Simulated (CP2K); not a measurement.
# SiNH5 (SMILES [SiH3]N): PBE/DZVP-MOLOPT-SR-GTH (core potential)

Aim: the energy change on altering one bond length of SiNH5 at PBE/DZVP-MOLOPT-SR-GTH (core potential), from 2 runs. 

The results are computed with CP2K 2026.2.

**1. The system as given**

SiNH5 has 7 atoms, charge 0, and is taken as a singlet. As SMILES, `[SiH3]N`. Geometry: relaxed at PBE0-D4/def2-TZVP.

Bond lengths: Si1–N2 1.720 Å, Si1–H3 1.486 Å, Si1–H4 1.486 Å, Si1–H5 1.494 Å, N2–H6 1.007 Å, N2–H7 1.007 Å. Angles: Si1–N2–H6 119.6°, Si1–N2–H7 119.6°, N2–Si1–H3 107.9°, N2–Si1–H4 107.9°, N2–Si1–H5 116.0°, H6–N2–H7 110.7°, H3–Si1–H4 110.5°, H3–Si1–H5 107.3°, H4–Si1–H5 107.3°.

**2. A single-point energy at PBE/DZVP-MOLOPT-SR-GTH (core potential)**

File molecule.xyz:

```xyz
7

Si    -0.413010    -0.292700    -0.422350
N      0.611760     0.348670     0.801280
H     -0.018320    -1.706330    -0.653330
H     -1.813170    -0.217090     0.068940
H     -0.367930     0.402730    -1.743970
H      0.391580     1.238230     1.219480
H      1.609100     0.226510     0.729930
```

File job.inp:

```
&GLOBAL
 PROJECT job
 RUN_TYPE ENERGY
 PRINT_LEVEL MEDIUM
&END GLOBAL

&FORCE_EVAL
 METHOD QUICKSTEP
 &DFT
  BASIS_SET_FILE_NAME BASIS_MOLOPT
  POTENTIAL_FILE_NAME GTH_POTENTIALS
  # Quickstep
  &QS
   METHOD GPW
   EPS_DEFAULT 1.0E-10
  &END QS
  &MGRID
   CUTOFF 400
   REL_CUTOFF 50
   NGRIDS 4
  &END MGRID
  &POISSON
   PERIODIC NONE
   POISSON_SOLVER MULTIPOLE
  &END POISSON
  # self-consistent field
  &SCF
   SCF_GUESS ATOMIC
   EPS_SCF 1.0E-06
   MAX_SCF 80
   ADDED_MOS 3
   &DIAGONALIZATION
    ALGORITHM STANDARD
   &END DIAGONALIZATION
   &MIXING
    METHOD BROYDEN_MIXING
    ALPHA 0.3
    NBUFFER 8
   &END MIXING
  &END SCF
  &XC
   &XC_FUNCTIONAL PBE
   &END XC_FUNCTIONAL
  &END XC
  # extra output
  &PRINT
   &MOMENTS
    PERIODIC F
    REFERENCE COM
    MAX_MOMENT 1
   &END MOMENTS
   &MO ON
    ENERGIES T
    OCCUPATION_NUMBERS T
    NDIGITS 6
    &EACH
     QS_SCF 0
    &END EACH
    ADD_LAST NUMERIC
   &END MO
   &HIRSHFELD OFF
   &END HIRSHFELD
  &END PRINT
 &END DFT
 &SUBSYS
  &CELL
   ABC 10.4 9.9 10
   PERIODIC NONE
  &END CELL
  &TOPOLOGY
   COORD_FILE_NAME molecule.xyz
   COORD_FILE_FORMAT XYZ
   &CENTER_COORDINATES
   &END CENTER_COORDINATES
  &END TOPOLOGY
  &KIND Si
   BASIS_SET DZVP-MOLOPT-SR-GTH-q4
   POTENTIAL GTH-PBE-q4
  &END KIND
  &KIND N
   BASIS_SET DZVP-MOLOPT-SR-GTH-q5
   POTENTIAL GTH-PBE-q5
  &END KIND
  &KIND H
   BASIS_SET DZVP-MOLOPT-SR-GTH-q1
   POTENTIAL GTH-PBE-q1
  &END KIND
 &END SUBSYS
&END FORCE_EVAL
```

The run is started by

```sh
OMP_NUM_THREADS=1 cp2k.psmp -i job.inp > job.out 2>&1
```

Standard output:

```text
CP2K| version string:                                       CP2K version 2026.2
[...]
 GLOBAL| Method name                                                        CP2K
[...]
 GLOBAL| Run type                                                         ENERGY
[...]
 DFT| Spin restricted Kohn-Sham (RKS) calculation                            RKS
 DFT| Multiplicity                                                             1
[...]
 DFT| Charge                                                                   0
[...]
 FUNCTIONAL| PBE:
 QS| Method:                                                                 GPW
[...]
 QS| Density cutoff [a.u.]:                                                200.0
[...]
 QS| Relative density cutoff [a.u.]:                                        25.0
[...]
                             - Atoms:                                          7
[...]
                             - Spherical basis functions:                     51
[...]
 Number of electrons:                                                         14
[...]
     1 NoMix/Diag. 0.30E+00    1.1     1.16250612       -16.1565004354 -1.62E+01
[...]
    17 Broy./Diag. 0.30E+00    1.4     0.00000095       -16.8383089715  2.51E-06
  *** SCF run converged in    17 steps ***
[...]
  Overlap energy of the core charge distribution:               0.00000024837329
  Self energy of the core charge distribution:                -42.16098106223338
  Core Hamiltonian energy:                                     12.13270013191934
  Hartree energy:                                              18.73504579101538
  Exchange-correlation energy:                                 -5.54507408059254
  Total energy:                                               -16.83830897151791
[...]
                     Mulliken Population Analysis
 #  Atom  Element  Kind  Atomic population                           Net charge
       1     Si       1          4.091280                             -0.091280
       2     N        2          5.284587                             -0.284587
       3     H        3          0.946118                              0.053882
       4     H        3          0.946261                              0.053739
       5     H        3          0.949128                              0.050872
       6     H        3          0.891322                              0.108678
       7     H        3          0.891303                              0.108697
 # Total charge                             14.000000                 -0.000000
[...]
  Dipole moment [Debye]
    X=  0.8073985E+00 Y=  0.8813706E+00 Z=  0.1744757E+00  Total=      1.2079520
 ENERGY| Total FORCE_EVAL ( QS ) energy [hartree]            -16.838308971517908
[...]
```

Run time: 24 s. Hardware: 1 thread of Arm Neoverse V1, shared host; peak memory 1.4 GiB.

**3. The distorted shape, same level**

File run.inp:

```
&GLOBAL
   PROJECT_NAME run
   RUN_TYPE ENERGY
   PRINT_LEVEL MEDIUM
&END

&FORCE_EVAL
   METHOD Quickstep
   &DFT
      BASIS_SET_FILE_NAME BASIS_MOLOPT
      POTENTIAL_FILE_NAME GTH_POTENTIALS
      CHARGE 0
      MULTIPLICITY 1
      &QS
         METHOD GPW
         EPS_DEFAULT 1.0E-10
      &END
      ! real-space grids
      &MGRID
         CUTOFF 400
         REL_CUTOFF 50
         NGRIDS 4
      &END
      &POISSON
         PERIODIC NONE
         POISSON_SOLVER MULTIPOLE
      &END
      &SCF
         SCF_GUESS ATOMIC
         EPS_SCF 1.0E-06
         MAX_SCF 150
         ADDED_MOS 3
         &DIAGONALIZATION
            ALGORITHM STANDARD
         &END
         &MIXING
            METHOD BROYDEN_MIXING
            ALPHA 0.2
            NBUFFER 8
         &END
      &END
      &XC
         &XC_FUNCTIONAL PBE
         &END
      &END
      &PRINT
         &MOMENTS
            PERIODIC F
            REFERENCE COM
            MAX_MOMENT 1
         &END
         &MO ON
            ENERGIES T
            OCCUPATION_NUMBERS T
            NDIGITS 6
            &EACH
               QS_SCF 0
            &END
            ADD_LAST NUMERIC
         &END
         &HIRSHFELD OFF
         &END
      &END
   &END
   ! structure
   &SUBSYS
      ! vacuum box
      &CELL
         ABC [angstrom] 10.4 10.7 10.3
         PERIODIC NONE
      &END
      &COORD
         Si     4.889025     4.935513     4.822609
         N      5.913795     5.576883     6.046239
         H      5.283715     3.521883     4.591629
         H      3.488865     5.011123     5.313899
         H      4.934105     5.630943     3.500989
         H      5.517465     7.178117     6.799011
         H      6.911135     5.454723     5.974889
      &END
      &KIND Si
         BASIS_SET DZVP-MOLOPT-SR-GTH-q4
         POTENTIAL GTH-PBE-q4
      &END
      &KIND N
         BASIS_SET DZVP-MOLOPT-SR-GTH-q5
         POTENTIAL GTH-PBE-q5
      &END
      &KIND H
         BASIS_SET DZVP-MOLOPT-SR-GTH-q1
         POTENTIAL GTH-PBE-q1
      &END
   &END
&END
```

The run is started by

```sh
OMP_NUM_THREADS=1 cp2k.psmp -i run.inp > run.out 2>&1
```

Standard output:

```text
CP2K| version string:                                       CP2K version 2026.2
[...]
 GLOBAL| Method name                                                        CP2K
[...]
 GLOBAL| Run type                                                         ENERGY
[...]
 DFT| Spin restricted Kohn-Sham (RKS) calculation                            RKS
 DFT| Multiplicity                                                             1
[...]
 DFT| Charge                                                                   0
[...]
 FUNCTIONAL| PBE:
 QS| Method:                                                                 GPW
[...]
 QS| Density cutoff [a.u.]:                                                200.0
[...]
 QS| Relative density cutoff [a.u.]:                                        25.0
[...]
                             - Atoms:                                          7
[...]
                             - Spherical basis functions:                     51
[...]
 Number of electrons:                                                         14
[...]
     1 NoMix/Diag. 0.20E+00    1.4     1.16171894       -16.0146690012 -1.60E+01
[...]
    20 Broy./Diag. 0.20E+00    1.8     0.00000085       -16.6979073668 -7.62E-06
  *** SCF run converged in    20 steps ***
[...]
  Overlap energy of the core charge distribution:               0.00000013842714
  Self energy of the core charge distribution:                -42.16098106223338
  Core Hamiltonian energy:                                     11.73240079357592
  Hartree energy:                                              19.10802440752120
  Exchange-correlation energy:                                 -5.37735164413841
  Total energy:                                               -16.69790736684752
[...]
                     Mulliken Population Analysis
 #  Atom  Element  Kind  Atomic population                           Net charge
       1     Si       1          4.064495                             -0.064495
       2     N        2          5.516822                             -0.516822
       3     H        3          0.943769                              0.056231
       4     H        3          0.946519                              0.053481
       5     H        3          0.950547                              0.049453
       6     H        3          0.698143                              0.301857
       7     H        3          0.879705                              0.120295
 # Total charge                             14.000000                  0.000000
[...]
  Dipole moment [Debye]
    X=  0.6360791E+00 Y=  0.1321448E+01 Z=  0.3922585E+00  Total=      1.5181203
 ENERGY| Total FORCE_EVAL ( QS ) energy [hartree]            -16.697907366847524
[...]
```

Run time: 37 s. Hardware: 1 thread of Arm Neoverse V1, shared host; peak memory 1.5 GiB.

**4. Outcome**

Level: PBE/DZVP-MOLOPT-SR-GTH (core potential).

| quantity | value |
| --- | --- |
| first shape: total energy | -16.83831 Eh |
| first shape: dipole moment | 1.21 D |
| first shape: HOMO energy | -5.98 eV |
| first shape: LUMO energy | 0.19 eV |
| first shape: HOMO–LUMO gap | 6.17 eV |
| distorted shape: total energy | -16.69791 Eh |
| distorted shape: dipole moment | 1.52 D |
| distorted shape: HOMO energy | -5.66 eV |
| distorted shape: LUMO energy | -3.35 eV |
| distorted shape: HOMO–LUMO gap | 2.31 eV |
| energy change with the N2–H6 bond stretched from 1.007 to 1.813 Å | 3.821 eV |

**Reading.** One bond (distorted shape) is far stretched, which a spin-restricted single reference describes badly; a broken-symmetry solution may lie lower. With the N2–H6 bond stretched from 1.007 to 1.813 Å the energy rises by 3.82 eV (369 kJ/mol). The first shape isn't relaxed at this level, so the change isn't measured from a minimum. A restricted reference can't describe the breaking bond well at this length.
